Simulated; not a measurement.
A calculation on 1T (CdI2-type) ZrTe2 returned lattice constant a 4.009 Å, lattice parameter c 7.026 Å, formation enthalpy -1.079 eV/atom.

Task: Which level of theory produced these numbers?
(A) PBEsol
(B) PBE0
(C) LDA

Result: B, PBE0

The others give: PBEsol 3.872 Å, 6.593 Å, -0.890 eV/atom; LDA 3.841 Å, 6.494 Å, -0.899 eV/atom. HSE06, not among the choices, gives 3.986 Å, 7.064 Å, -1.071 eV/atom, too close to PBE0 to tell the two hybrids apart: its cell keeps a residual pressure of 0.02 GPa, which matters at a bulk modulus of only 9 GPa.

Unless a cell is named, each level is at its own relaxed cell (HSE06 32.41, LDA 27.65, PBE0 32.60, PBEsol 28.53 Å³/atom).

Caveats: the cell comes from a level without a dispersion term, which matters for the spacing of layers, chains or molecules (PBEsol, HSE06, LDA, PBE0); the relaxation could not lower the start's symmetry, so the cell can be a saddle point above a distorted one (PBEsol, HSE06, LDA, PBE0). The program's density-functional and Hartree–Fock values are scalar-relativistic unless marked +SOC, with PAW data made under PBE.
